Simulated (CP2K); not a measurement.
**PBE0/6-31G(d) (spherical functions) run of C3H8O (methoxyethane)**

Aim: the energy change on altering one bond length of C3H8O (methoxyethane) at PBE0/6-31G* (spherical functions), from 2 runs. 

Program for the calculation: CP2K 2026.2.

1 further run of the same task is left out (set aside as unsound or not needed).

## 1. The molecule

C3H8O has 12 atoms, charge 0, and is taken as a singlet. As SMILES, `CCOC`. Geometry: relaxed at PBE0-D4/def2-TZVP. This is one conformer, not always the lowest.

Bond lengths: C1–C2 1.507 Å, C2–O3 1.405 Å, O3–C4 1.399 Å, C1–H5 1.092 Å, C1–H6 1.092 Å, C1–H7 1.092 Å, C2–H8 1.102 Å, C2–H9 1.102 Å, C4–H10 1.090 Å, C4–H11 1.100 Å, C4–H12 1.100 Å. Some angles: C1–C2–O3 108.9°, C2–O3–C4 112.4°, C1–C2–H8 110.6°, C1–C2–H9 110.6°, O3–C2–H8 109.9°, O3–C2–H9 109.9°, C2–C1–H5 110.6°, C2–C1–H6 110.6°, C2–C1–H7 110.4°, O3–C4–H10 107.7°.

## 2. The energy at PBE0/6-31G(d) (spherical functions)

Contents of gas.inp:

```
&GLOBAL
  PROJECT gas
  RUN_TYPE ENERGY
  PRINT_LEVEL MEDIUM
&END GLOBAL

&FORCE_EVAL
  METHOD QUICKSTEP
  &DFT
    BASIS_SET_FILE_NAME ./6_31gs.basis
    POTENTIAL_FILE_NAME POTENTIAL
    # Quickstep
    &QS
      METHOD GAPW
      EPS_DEFAULT 1.0E-10
    &END QS
    &MGRID
      CUTOFF 280
      REL_CUTOFF 50
      NGRIDS 4
    &END MGRID
    &POISSON
      PERIODIC NONE
      POISSON_SOLVER MULTIPOLE
    &END POISSON
    &SCF
      SCF_GUESS ATOMIC
      EPS_SCF 1.0E-07
      MAX_SCF 150
      ADDED_MOS 10
      &DIAGONALIZATION
        ALGORITHM STANDARD
      &END DIAGONALIZATION
      &MIXING
        METHOD DIRECT_P_MIXING
        ALPHA 0.4
      &END MIXING
    &END SCF
    &XC
      &XC_FUNCTIONAL
        &HYB_GGA_XC_PBEH
        &END HYB_GGA_XC_PBEH
      &END XC_FUNCTIONAL
      &HF
        FRACTION 0.25
        &SCREENING
          EPS_SCHWARZ 1.0E-10
        &END SCREENING
        &MEMORY
          MAX_MEMORY 1050
        &END MEMORY
      &END HF
    &END XC
    &PRINT
      &MOMENTS
        PERIODIC F
        REFERENCE COM
        MAX_MOMENT 1
      &END MOMENTS
      &MO ON
        ENERGIES T
        OCCUPATION_NUMBERS T
        NDIGITS 6
        &EACH
          QS_SCF 0
        &END EACH
        ADD_LAST NUMERIC
      &END MO
      &LOWDIN ON
      &END LOWDIN
      &HIRSHFELD OFF
      &END HIRSHFELD
    &END PRINT
  &END DFT
  &SUBSYS
    # box in angstrom
    &CELL
      ABC 11.9 9.3 10.3
      PERIODIC NONE
    &END CELL
    &COORD
      C      4.348450     5.064300     5.905350
      C      5.476650     4.252100     5.323550
      O      6.527250     5.116900     4.973950
      C      7.618150     4.436000     4.424250
      H      3.987050     5.794400     5.178650
      H      4.682350     5.602600     6.794550
      H      3.516950     4.414200     6.185950
      H      5.136450     3.697200     4.434550
      H      5.832450     3.505600     6.051650
      H      8.383050     5.174500     4.182650
      H      8.038950     3.707300     5.132150
      H      7.339450     3.899900     3.505450
    &END COORD
    &KIND C
      BASIS_SET 6-31Gs
      POTENTIAL ALL
      LEBEDEV_GRID 194
      RADIAL_GRID 100
    &END KIND
    &KIND O
      BASIS_SET 6-31Gs
      POTENTIAL ALL
      LEBEDEV_GRID 194
      RADIAL_GRID 100
    &END KIND
    &KIND H
      BASIS_SET 6-31Gs
      POTENTIAL ALL
      LEBEDEV_GRID 194
      RADIAL_GRID 100
    &END KIND
  &END SUBSYS
&END FORCE_EVAL
```

Command:

```console
OMP_NUM_THREADS=1 cp2k.psmp gas.inp > gas.out
```

The program printed:

```text
CP2K| version string:                                       CP2K version 2026.2
[...]
 GLOBAL| Method name                                                        CP2K
[...]
 GLOBAL| Run type                                                         ENERGY
[...]
 DFT| Spin restricted Kohn-Sham (RKS) calculation                            RKS
 DFT| Multiplicity                                                             1
[...]
 DFT| Charge                                                                   0
[...]
 FUNCTIONAL| HYB_GGA_XC_PBEH:
[...]
 QS| Method:                                                                GAPW
[...]
 QS| Density cutoff [a.u.]:                                                140.0
[...]
 QS| Relative density cutoff [a.u.]:                                        25.0
[...]
                             - Atoms:                                         12
[...]
                             - Spherical basis functions:                     72
[...]
 Number of electrons:                                                         34
[...]
     1 P_Mix/Diag. 0.40E+00    2.7     0.45362786      -194.8193532355 -1.95E+02
[...]
    14 DIIS/Diag.  0.58E-07    1.1     0.00000001      -194.1040329505 -5.97E-13
  *** SCF run converged in    14 steps ***
[...]
  Overlap energy of the core charge distribution:               0.00000615803286
  Self energy of the core charge distribution:               -171.53215175597731
  Core Hamiltonian energy:                                    -24.17517426667483
  Hartree energy:                                              60.64186412508958
  Exchange-correlation energy:                                 -9.35228509583112
  Hartree-Fock Exchange energy:                                -6.66124848206504
[...]
                     Mulliken Population Analysis
 #  Atom  Element  Kind  Atomic population                           Net charge
       1     C        1          6.542422                             -0.542422
       2     C        1          6.051580                             -0.051580
       3     O        2          8.471339                             -0.471339
       4     C        1          6.254248                             -0.254248
       5     H        3          0.812170                              0.187830
       6     H        3          0.812133                              0.187867
       7     H        3          0.828027                              0.171973
       8     H        3          0.856490                              0.143510
       9     H        3          0.856352                              0.143648
      10     H        3          0.817148                              0.182852
      11     H        3          0.849077                              0.150923
      12     H        3          0.849013                              0.150987
[...]
  Dipole moment [Debye]
    X= -0.1322853E-01 Y= -0.1142709E+01 Z= -0.1303087E+00  Total=      1.1501908
 ENERGY| Total FORCE_EVAL ( QS ) energy [hartree]           -194.104032950502329
[...]
```

Run time: 18 s. Hardware: 1 thread of Arm Neoverse V2, shared host; peak memory 0.62 GiB.

## 3. The distorted shape

Contents of mol.inp:

```
&GLOBAL
    PROJECT_NAME mol
    RUN_TYPE ENERGY
    PRINT_LEVEL MEDIUM
&END GLOBAL
&FORCE_EVAL
    METHOD Quickstep
    &DFT
        BASIS_SET_FILE_NAME ./6_31gs.basis
        POTENTIAL_FILE_NAME POTENTIAL
        CHARGE 0
        MULTIPLICITY 1
        &QS
            METHOD GAPW
            EPS_DEFAULT 1.0E-10
        &END QS
        &MGRID
            CUTOFF 280
            REL_CUTOFF 50
            NGRIDS 4
        &END MGRID
        &POISSON
            PERIODIC NONE
            POISSON_SOLVER MULTIPOLE
        &END POISSON
        &SCF
            SCF_GUESS ATOMIC
            EPS_SCF 1.0E-07
            MAX_SCF 100
            ADDED_MOS 5
            &DIAGONALIZATION
                ALGORITHM STANDARD
            &END DIAGONALIZATION
            &MIXING
                METHOD DIRECT_P_MIXING
                ALPHA 0.4
            &END MIXING
        &END SCF
        &XC
            &XC_FUNCTIONAL
                &HYB_GGA_XC_PBEH
                &END HYB_GGA_XC_PBEH
            &END XC_FUNCTIONAL
            &HF
                FRACTION 0.25
                &SCREENING
                    EPS_SCHWARZ 1.0E-10
                    SCREEN_ON_INITIAL_P F
                &END SCREENING
                &INTERACTION_POTENTIAL
                    POTENTIAL_TYPE COULOMB
                &END INTERACTION_POTENTIAL
                &MEMORY
                    MAX_MEMORY 1050
                &END MEMORY
            &END HF
        &END XC
        &PRINT
            &MOMENTS
                PERIODIC F
                REFERENCE COM
                MAX_MOMENT 1
            &END MOMENTS
            &MO ON
                ENERGIES T
                OCCUPATION_NUMBERS T
                NDIGITS 6
                &EACH
                    QS_SCF 0
                &END EACH
                ADD_LAST NUMERIC
            &END MO
            &LOWDIN ON
            &END LOWDIN
            &HIRSHFELD OFF
            &END HIRSHFELD
        &END PRINT
    &END DFT
    &SUBSYS
        &CELL
            ABC [angstrom] 11.9 9.5 11.4
            PERIODIC NONE
        &END CELL
        &COORD
            C      4.348450     5.288818     7.006642
            C      5.476650     4.476618     6.424842
            O      6.527250     5.341418     6.075242
            C      7.618150     4.660518     5.525542
            H      3.987050     6.018918     6.279942
            H      4.682350     5.827118     7.895843
            H      3.516950     4.638718     7.287242
            H      5.136450     3.921717     5.535842
            H      5.832450     3.730118     7.152942
            H      8.383050     5.399018     5.283942
            H      8.038950     3.931818     6.233442
            H      7.005002     3.481082     3.504158
        &END COORD
        &KIND C
            BASIS_SET 6-31Gs
            POTENTIAL ALL
            LEBEDEV_GRID 194
            RADIAL_GRID 100
        &END KIND
        &KIND O
            BASIS_SET 6-31Gs
            POTENTIAL ALL
            LEBEDEV_GRID 194
            RADIAL_GRID 100
        &END KIND
        &KIND H
            BASIS_SET 6-31Gs
            POTENTIAL ALL
            LEBEDEV_GRID 194
            RADIAL_GRID 100
        &END KIND
    &END SUBSYS
&END FORCE_EVAL
```

Command:

```console
OMP_NUM_THREADS=1 cp2k.psmp -i mol.inp > mol.out 2>&1
```

The program printed (excerpt; [...] marks lines left out):

```text
CP2K| version string:                                       CP2K version 2026.2
[...]
 GLOBAL| Method name                                                        CP2K
[...]
 GLOBAL| Run type                                                         ENERGY
[...]
 DFT| Spin restricted Kohn-Sham (RKS) calculation                            RKS
 DFT| Multiplicity                                                             1
[...]
 DFT| Charge                                                                   0
[...]
 FUNCTIONAL| HYB_GGA_XC_PBEH:
[...]
 QS| Method:                                                                GAPW
[...]
 QS| Density cutoff [a.u.]:                                                140.0
[...]
 QS| Relative density cutoff [a.u.]:                                        25.0
[...]
                             - Atoms:                                         12
[...]
                             - Spherical basis functions:                     72
[...]
 Number of electrons:                                                         34
[...]
     1 P_Mix/Diag. 0.40E+00    2.7     0.44993471      -194.5458764156 -1.95E+02
[...]
    17 DIIS/Diag.  0.22E-06    1.2     0.00000008      -193.9385176105 -9.38E-13
  *** SCF run converged in    17 steps ***
[...]
  Overlap energy of the core charge distribution:               0.00000547511229
  Self energy of the core charge distribution:               -171.53215175597731
  Core Hamiltonian energy:                                    -24.62282657650994
  Hartree energy:                                              61.05957496581927
  Exchange-correlation energy:                                 -9.19152375240150
  Hartree-Fock Exchange energy:                                -6.59219774567143
[...]
                     Mulliken Population Analysis
 #  Atom  Element  Kind  Atomic population                           Net charge
       1     C        1          6.551184                             -0.551184
       2     C        1          6.070992                             -0.070992
       3     O        2          8.410366                             -0.410366
       4     C        1          6.099369                             -0.099369
[...]
  Dipole moment [Debye]
    X= -0.2293543E+00 Y=  0.3842334E-01 Z=  0.2205915E+01  Total=      2.2181388
 ENERGY| Total FORCE_EVAL ( QS ) energy [hartree]           -193.938517610517096
[...]
```

Wall time 23 s (1 thread of Arm Neoverse V2, shared host); peak memory 0.67 GiB.

## 4. Summary of results

Level: PBE0/6-31G* (spherical functions).

| quantity | value |
| --- | --- |
| first shape: total energy | -194.10403 Eh |
| first shape: dipole moment | 1.15 D |
| first shape: HOMO energy | -7.07 eV |
| first shape: LUMO energy | 2.90 eV |
| first shape: HOMO–LUMO gap | 9.97 eV |
| distorted shape: total energy | -193.93852 Eh |
| distorted shape: dipole moment | 2.22 D |
| distorted shape: HOMO energy | -6.28 eV |
| distorted shape: LUMO energy | -2.27 eV |
| distorted shape: HOMO–LUMO gap | 4.01 eV |
| energy change with the C4–H12 bond stretched from 1.100 to 2.419 Å | 4.504 eV |

With the C4–H12 bond stretched from 1.100 to 2.419 Å the energy rises by 4.50 eV (104 kcal/mol). The first shape isn't relaxed at this level, so the change isn't measured from a minimum. A restricted reference can't describe the breaking bond well at this length.
